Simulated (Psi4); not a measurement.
# A workflow on BH3 (borane)

Aim: a structure relaxation (M06-2X/cc-pVTZ), then the harmonic vibrations of BH3 (borane). Input form: an ASE script.

The calculation is run with Psi4 1.11.

## (1) The system as given

The species is BH3 (4 atoms), meant as a singlet with charge 0. SMILES: `B`. The shape is that of a PBE0-D4/def2-TZVP (4 decimals) optimisation. The run starts from this shape.

Bond lengths: B1–H2 1.193 Å, B1–H3 1.193 Å, B1–H4 1.193 Å. Angles: H2–B1–H3 120.0°, H2–B1–H4 120.0°, H3–B1–H4 120.0°.

## (2) A geometry optimisation at M06-2X/cc-pVTZ (density fitting) (run 1)

bh3.sdf reads:

```

     RDKit          3D

  4  3  0  0  0  0  0  0  0  0999 V2000
    0.0139   -0.0151   -0.0051 B   0  0  0  0  0  0  0  0  0  0  0  0
    0.9822    0.3817    0.5688 H   0  0  0  0  0  0  0  0  0  0  0  0
   -0.2762   -1.1718    0.0430 H   0  0  0  0  0  0  0  0  0  0  0  0
   -0.6644    0.7449   -0.6269 H   0  0  0  0  0  0  0  0  0  0  0  0
  2  1  1  0
  3  1  1  0
  4  1  1  0
M  END
$$$$
```

run_ase.py reads:

```python
import numpy as np
from ase.calculators.psi4 import Psi4
from ase.io import read
from ase.optimize import BFGS

a = read('bh3.sdf')
calc = Psi4(atoms=a, method='m06-2x', basis='cc-pVTZ', memory='1600MB', num_threads=1, charge=0, multiplicity=1, label='psi4-calc')
a.calc = calc

opt = BFGS(a)
done = opt.run(fmax=0.02, steps=60)
print('converged:', done)
for s, p in zip(a.symbols, a.positions):
    print(f'{s:2s} {p[0]:12.6f} {p[1]:12.6f} {p[2]:12.6f}')
```

Run with:

```sh
$ python run_ase.py
```

psi4-calc.dat:

```text
[...]
  Running in c1 symmetry.
[...]
  Nuclear repulsion =    7.463602942430093
[...]
  Multiplicity = 1
[...]
  Nalpha       = 4
  Nbeta        = 4
[...]
    Number of basis functions: 72
[...]
   @DF-RKS iter   1:   -26.56706269572273   -5.60413e-01   3.12527e-03 DIIS/ADIIS
[...]
   @DF-RKS iter   7:   -26.59608351725915   -1.01466e-11   4.59706e-09 DIIS
[...]
    Orbital Energies [Eh]
    ---------------------
    Doubly Occupied:
       1A     -7.058501     2A     -0.591209     3A     -0.414615
       4A     -0.414537
[...]
  @DF-RKS Final Energy:   -26.59608351725915
   => Energetics <=
    Nuclear Repulsion Energy =              7.4636029424300929
    One-Electron Energy =                 -49.1581045564415291
    Two-Electron Energy =                  17.5617691693515638
    DFT Exchange-Correlation Energy =      -2.4633510725992744
    Empirical Dispersion Energy =           0.0000000000000000
    VV10 Nonlocal Energy =                  0.0000000000000000
    Total Energy =                        -26.5960835172591459
[...]
 Multipole Moments:
 ------------------------------------------------------------------------------------
     Multipole            Electronic (a.u.)      Nuclear  (a.u.)        Total (a.u.)
 ------------------------------------------------------------------------------------
 L = 1.  Multiply by 2.5417464519 to convert [e a0] to [Debye]
 Dipole X            :         -0.0004357            0.0001737           -0.0002620
 Dipole Y            :         -0.0001811            0.0001690           -0.0000121
 Dipole Z            :         -0.0003404            0.0001436           -0.0001968
 Magnitude           :                                                    0.0003279
[...]
  -Total Gradient:
     Atom            X                  Y                   Z
    ------   -----------------  -----------------  -----------------
       1       -0.000125981287    -0.000153634664    -0.000058895098
       2        0.000020511567     0.000002788599     0.000015311504
       3       -0.000014102226     0.000077745416    -0.000024150854
       4        0.000029306330    -0.000099776728     0.000043083919
[...]
```

The script printed:

```text
Step     Time          Energy          fmax
BFGS:    0 hh:mm:ss     -723.714018        0.176581
BFGS:    1 hh:mm:ss     -723.715222        0.115676
BFGS:    2 hh:mm:ss     -723.716295        0.010656
converged: True
B      0.013752    -0.015292    -0.005107
H      0.976399     0.379182     0.565375
H     -0.274467    -1.164948     0.042708
H     -0.660460     0.740101    -0.623224
```

Run time: 17 s. Hardware: 1 thread of Intel Xeon Platinum 8259CL at 2.50GHz (Skylake/Cascade Lake), shared host; peak memory 0.73 GiB.

Step by step:

```csv
step,energy from the first frame kept (eV),largest force (eV/Å)
0,0.0000,0.1766
1,-0.0012,0.1157
2,-0.0023,0.0107
```

After the run. Bond lengths: B1–H2 1.186 Å, B1–H3 1.186 Å, B1–H4 1.186 Å. Angles: H2–B1–H3 120.0°, H2–B1–H4 120.0°, H3–B1–H4 120.0°.

## (3) The harmonic vibrations at M06-2X/cc-pVTZ (density fitting) (run 2)

bh3.sdf reads:

```

     RDKit          3D

  4  3  0  0  0  0  0  0  0  0999 V2000
    0.0139   -0.0151   -0.0051 B   0  0  0  0  0  0  0  0  0  0  0  0
    0.9765    0.3794    0.5654 H   0  0  0  0  0  0  0  0  0  0  0  0
   -0.2743   -1.1648    0.0427 H   0  0  0  0  0  0  0  0  0  0  0  0
   -0.6603    0.7403   -0.6232 H   0  0  0  0  0  0  0  0  0  0  0  0
  2  1  1  0
  3  1  1  0
  4  1  1  0
M  END
$$$$
```

bh3_ase.py reads:

```python
import numpy as np
from ase.calculators.psi4 import Psi4
from ase.io import read
from ase.vibrations import Vibrations

atoms = read('bh3.sdf')
calc = Psi4(atoms=atoms, method='m06-2x', basis='cc-pVTZ', memory='1600MB', num_threads=1, charge=0, multiplicity=1, label='psi4-calc')
atoms.calc = calc

vib = Vibrations(atoms, delta=0.02)
vib.run()
vib.summary()
```

Run with:

```sh
$ python bh3_ase.py
```

psi4-calc.dat:

```text
[...]
  Running in c1 symmetry.
[...]
  Nuclear repulsion =    7.485376749168347
[...]
  Multiplicity = 1
[...]
  Nalpha       = 4
  Nbeta        = 4
[...]
    Number of basis functions: 72
[...]
   @DF-RKS iter   1:   -26.56654748217875   -5.58747e-01   3.15046e-03 DIIS/ADIIS
[...]
   @DF-RKS iter   8:   -26.59600442504080   -5.68434e-13   1.14569e-09 DIIS
[...]
    Orbital Energies [Eh]
    ---------------------
    Doubly Occupied:
       1A     -7.057364     2A     -0.591872     3A     -0.415832
       4A     -0.414200
[...]
  @DF-RKS Final Energy:   -26.59600442504080
   => Energetics <=
    Nuclear Repulsion Energy =              7.4853767491683474
    One-Electron Energy =                 -49.1994850459755568
    Two-Electron Energy =                  17.5828679416669047
    DFT Exchange-Correlation Energy =      -2.4647640699004945
    Empirical Dispersion Energy =           0.0000000000000000
    VV10 Nonlocal Energy =                  0.0000000000000000
    Total Energy =                        -26.5960044250407996
[...]
 Multipole Moments:
 ------------------------------------------------------------------------------------
     Multipole            Electronic (a.u.)      Nuclear  (a.u.)        Total (a.u.)
 ------------------------------------------------------------------------------------
 L = 1.  Multiply by 2.5417464519 to convert [e a0] to [Debye]
 Dipole X            :         -0.0012243            0.0001608           -0.0010635
 Dipole Y            :          0.0015040            0.0001608            0.0016648
 Dipole Z            :         -0.0229794            0.0162403           -0.0067391
 Magnitude           :                                                    0.0070227
[...]
  -Total Gradient:
     Atom            X                  Y                   Z
    ------   -----------------  -----------------  -----------------
       1       -0.002354480179     0.002513600435    -0.003623006891
       2       -0.000303512399     0.000245635381     0.000248539620
       3       -0.000166542219     0.000144714733     0.000379680923
       4        0.002941915894    -0.002993712813     0.003076003861
[...]
```

Standard output:

```text
---------------------
  #    meV     cm^-1
---------------------
  0   14.7i    118.9i
  1   11.6i     93.2i
  2    4.1i     33.4i
  3    8.8      70.6
  4    9.5      76.3
  5   15.1     121.6
  6  144.7    1167.3
  7  151.1    1218.8
  8  151.7    1223.6
  9  323.4    2608.2
 10  339.5    2737.9
 11  339.7    2739.8
---------------------
Zero-point energy: 0.742 eV
```

It took 2.2 min on 1 thread of Intel Xeon Platinum 8259CL at 2.50GHz (Skylake/Cascade Lake), shared host; peak memory 1.1 GiB.

## (4) Results

| quantity | value |
| --- | --- |
| run 1, M06-2X/cc-pVTZ: total energy at the end | -26.59608 Eh |
| run 1, M06-2X/cc-pVTZ: dipole moment | 0.00 D |
| run 1, M06-2X/cc-pVTZ: HOMO energy | -11.28 eV |
| run 1, M06-2X/cc-pVTZ: LUMO energy | -0.96 eV |
| run 1, M06-2X/cc-pVTZ: HOMO–LUMO gap | 10.32 eV |

**Reading.** The optimisation (run 1, M06-2X/cc-pVTZ) took 2 steps and changed the energy by -0.002 eV.
